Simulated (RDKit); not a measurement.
**C3H7N (SMILES [H]/N=C\CC): levels of theory compared**

Aim: a comparison of 3 runs (MMFF94, UFF, extended Hückel) of C3H7N. The job is set up through a Python script.

The calculation is run with RDKit 2026.09.1.

1 further run of the same task is left out (set aside as unsound or not needed).

## Step 1: Starting point

The species is C3H7N (11 atoms), meant as a singlet with charge 0. As SMILES, `[H]/N=C\CC`. The coordinates come from a GFN2-xTB relaxation. This is one conformer, not always the lowest.

Bond lengths: C1–C2 1.527 Å, C2–C3 1.500 Å, C3–N4 1.252 Å, C1–H5 1.088 Å, C1–H6 1.087 Å, C1–H7 1.088 Å, C2–H8 1.093 Å, C2–H9 1.095 Å, C3–H10 1.088 Å, N4–H11 1.021 Å. Some angles: C1–C2–C3 111.4°, C2–C3–N4 128.6°, C1–C2–H8 110.2°, C1–C2–H9 109.2°, C3–C2–H8 110.0°, C3–C2–H9 107.8°, C2–C1–H5 110.4°, C2–C1–H6 110.4°, C2–C1–H7 110.5°, C2–C3–H10 115.3°.

## Step 2: The energy at MMFF94 (run 1)

mol.sdf reads:

```

     RDKit          3D

 11 10  0  0  0  0  0  0  0  0999 V2000
   -0.6657    1.2206   -0.0060 C   0  0  0  0  0  0  0  0  0  0  0  0
   -0.1307   -0.0974    0.5493 C   0  0  0  0  0  0  0  0  0  0  0  0
    0.9062   -0.6924   -0.3566 C   0  0  0  0  0  0  0  0  0  0  0  0
    0.9770   -1.8603   -0.8023 N   0  0  0  0  0  0  0  0  0  0  0  0
   -1.1468    1.0595   -0.9684 H   0  0  0  0  0  0  0  0  0  0  0  0
   -1.3945    1.6512    0.6767 H   0  0  0  0  0  0  0  0  0  0  0  0
    0.1440    1.9342   -0.1417 H   0  0  0  0  0  0  0  0  0  0  0  0
   -0.9498   -0.8064    0.6956 H   0  0  0  0  0  0  0  0  0  0  0  0
    0.3387    0.0849    1.5211 H   0  0  0  0  0  0  0  0  0  0  0  0
    1.7008   -0.0150   -0.6615 H   0  0  0  0  0  0  0  0  0  0  0  0
    0.2208   -2.4788   -0.5063 H   0  0  0  0  0  0  0  0  0  0  0  0
  2  1  1  0
  3  2  1  0
  4  3  2  0
  5  1  1  0
  6  1  1  0
  7  1  1  0
  8  2  1  0
  9  2  1  0
 10  3  1  0
 11  4  1  0
M  END
$$$$
```

run.py reads:

```python
import json
import numpy as np
from rdkit import Chem
from rdkit.Chem import AllChem

molecule = Chem.MolFromMolFile("mol.sdf", removeHs=False)
symbols = [a.GetSymbol() for a in molecule.GetAtoms()]
start = molecule.GetConformer().GetPositions().copy()

props = AllChem.MMFFGetMoleculeProperties(molecule, mmffVariant="MMFF94")
ff = AllChem.MMFFGetMoleculeForceField(molecule, props)
e = ff.CalcEnergy()
g = np.array(ff.CalcGrad()).reshape(-1, 3)
print(f"MMFF94 energy {e:.5f} kcal/mol, gradient norm {np.linalg.norm(g):.4f} kcal/mol/angstrom")
print("atom  type  charge   gradient")
for i, a in enumerate(symbols):
    print(f"{a:<2}{i + 1:<3} {props.GetMMFFAtomType(i):4d} {props.GetMMFFPartialCharge(i):8.4f}  " + " ".join(f"{c:9.4f}" for c in g[i]))
names = ["Bond", "Angle", "StretchBend", "Oop", "Torsion", "VdW", "Ele"]
terms = []
for name in names:
    for other in names:
        getattr(props, f"SetMMFF{other}Term")(other == name)
    terms.append(AllChem.MMFFGetMoleculeForceField(molecule, props).CalcEnergy())
    print(f"{name:<12} {terms[-1]:11.5f} kcal/mol")
json.dump(dict(symbols=symbols, start=start.tolist(), energy=e, gradient=g.tolist(), charges_other=[props.GetMMFFPartialCharge(i) for i in range(len(symbols))], atom_types=[str(props.GetMMFFAtomType(i)) for i in range(len(symbols))], energy_term_names=names, energy_terms=terms), open("results.json", "w"))
```

On the command line:

```bash
$ python run.py
```

Output:

```text
MMFF94 energy 7.82807 kcal/mol, gradient norm 92.2039 kcal/mol/angstrom
atom  type  charge   gradient
C 1      1   0.0000    -4.2420   11.1606   -2.6786
C 2      1   0.0610     6.3616    6.7353   -1.7773
C 3      3   0.3290    -1.7369  -61.9776  -12.1823
N 4      9  -0.8500     3.2297   60.4495   18.1171
H 5      5   0.0000     1.6126   -0.1294    4.5392
H 6      5   0.0000     3.0740   -1.7553   -2.8931
H 7      5   0.0000    -3.0136   -3.7399    1.4312
H 8      5   0.0000     0.1608    1.2309    0.3548
H 9      5   0.0000    -0.6916   -0.1724   -0.0558
H 10     5   0.0600    -9.0455   -8.8826   -0.6207
H 11    27   0.4000     4.2910   -2.9190   -4.2344
Bond             1.35404 kcal/mol
Angle            2.75888 kcal/mol
StretchBend     -0.23381 kcal/mol
Oop              0.00014 kcal/mol
Torsion         -1.99696 kcal/mol
VdW              1.63580 kcal/mol
Ele              4.30998 kcal/mol
```

It took 0.22 s on 1 thread of Arm Neoverse V1, shared host.

## Step 3: The energy at UFF (run 2)

mol.sdf is that of step 2.

job.py reads:

```python
# UFF energy with RDKit
import json
import numpy as np
from rdkit import Chem
from rdkit.Chem import AllChem

mol = Chem.MolFromMolFile("mol.sdf", removeHs=False)
symbols = [a.GetSymbol() for a in mol.GetAtoms()]
start = mol.GetConformer().GetPositions().copy()

ff = AllChem.UFFGetMoleculeForceField(mol)
e = ff.CalcEnergy()
g = np.array(ff.CalcGrad()).reshape(-1, 3)
print(f"UFF energy {e:.5f} kcal/mol, gradient norm {np.linalg.norm(g):.4f} kcal/mol/angstrom")
json.dump(dict(symbols=symbols, start=start.tolist(), energy=e, gradient=g.tolist()), open("results.json", "w"))
```

On the command line:

```bash
$ python job.py
```

Output:

```text
UFF energy 8.74039 kcal/mol, gradient norm 127.5653 kcal/mol/angstrom
```

Wall time 0.22 s (1 thread of Arm Neoverse V1, shared host).

## Step 4: Energy and one-electron properties at extended Hückel (run 3)

mol.xyz reads:

```xyz
11

C     -0.665660     1.220590    -0.005990
C     -0.130720    -0.097430     0.549340
C      0.906170    -0.692370    -0.356620
N      0.977040    -1.860330    -0.802330
H     -1.146800     1.059480    -0.968350
H     -1.394510     1.651200     0.676680
H      0.143980     1.934190    -0.141710
H     -0.949800    -0.806420     0.695630
H      0.338660     0.084920     1.521130
H      1.700830    -0.015010    -0.661490
H      0.220800    -2.478810    -0.506290
```

run.py reads:

```python
# eht eht with RDKit
import json
import numpy as np
from rdkit import Chem
from rdkit.Chem import AllChem
from rdkit.Chem import rdDetermineBonds
from rdkit.Chem import rdEHTTools

m = Chem.MolFromXYZFile("mol.xyz")
symbols = [a.GetSymbol() for a in m.GetAtoms()]
start = m.GetConformer().GetPositions().copy()

ok, res = rdEHTTools.RunMol(m, keepOverlapAndHamiltonianMatrices=True)
if not ok:
    raise RuntimeError("the extended Hueckel run failed")
eps = np.array(res.GetOrbitalEnergies())
nel = res.numElectrons
homo = (nel + 1) // 2 - 1
print(f"{res.numOrbitals} orbitals, {nel} valence electrons, sum of one-electron energies {res.totalEnergy:.4f} eV")
for i in range(max(0, homo - 3), min(len(eps), homo + 6)):
    print(f"{i + 1:4d} {eps[i]:10.4f} eV", "(HOMO)" if i == homo else "(LUMO)" if i == homo + 1 else "")
q = np.array(res.GetAtomicCharges())
print("Mulliken charges:", " ".join(f"{a}{i + 1}={c:+.3f}" for i, (a, c) in enumerate(zip(symbols, q))))
op = res.GetReducedOverlapPopulationMatrix()
pairs = [(k, i, op[i * (i + 1) // 2 + k]) for i in range(len(symbols)) for k in range(i) if abs(op[i * (i + 1) // 2 + k]) > 0.1]
print("reduced overlap populations above 0.1")
for k, i, p in pairs:
    print(f"  {symbols[k]}{k + 1}-{symbols[i]}{i + 1} {p:7.3f}")
json.dump(dict(symbols=symbols, start=start.tolist(), energy=res.totalEnergy * 23.060548, homo=eps[homo], lumo=eps[homo + 1] if homo + 1 < len(eps) else None, orbital_energies=eps.round(4).tolist(), charges_mulliken=q.tolist(), bond_orders=[[k + 1, i + 1, round(p, 4)] for k, i, p in pairs], nel=nel), open("results.json", "w"))
```

On the command line:

```bash
$ python run.py
```

Output:

```text
23 orbitals, 24 valence electrons, sum of one-electron energies -435.6036 eV
   9   -14.8833 eV
  10   -14.4405 eV
  11   -14.0204 eV
  12   -12.7311 eV (HOMO)
  13    -8.6618 eV (LUMO)
  14     2.0311 eV
  15     3.5159 eV
  16     4.2912 eV
  17     4.8002 eV
Mulliken charges: C1=-0.048 C2=-0.022 C3=+0.582 N4=-0.897 H5=+0.021 H6=+0.020 H7=+0.021 H8=+0.016 H9=+0.039 H10=+0.012 H11=+0.256
reduced overlap populations above 0.1
  C1-C2   0.731
  C2-C3   0.815
  C3-N4   1.167
  C1-H5   0.794
  C1-H6   0.792
  C1-H7   0.794
  C2-H8   0.793
  C2-H9   0.774
  C3-H10   0.804
  N4-H11   0.709
```

Run time: 0.22 s. Hardware: 1 thread of Arm Neoverse V1, shared host.

Atomic charges (e):

```
atom  Mulliken
  C1    -0.048
  C2    -0.022
  C3    +0.582
  N4    -0.897
  H5    +0.021
  H6    +0.020
  H7    +0.021
  H8    +0.016
  H9    +0.039
 H10    +0.012
 H11    +0.256
```

## Step 5: All runs side by side

```
run            level        task  energy (Eh)  largest force (eV/Å)  wall time
  1           MMFF94      energy     0.012475                 2.740     0.22 s
  2              UFF      energy     0.013929                 4.490     0.22 s
  3  extended Hückel  properties   -16.008135                     –     0.22 s
```

## Step 6: Outcome

| quantity | value |
| --- | --- |
| run 3: sum of orbital energies | -16.00814 Eh |
| run 3: HOMO energy | -12.73 eV |
| run 3: LUMO energy | -8.66 eV |
| run 3: HOMO–LUMO gap | 4.07 eV |

What this shows: Force-field and semi-empirical energies have zeros of their own, so their totals don't compare. All runs together took 0.66 s, the longest 0.22 s.
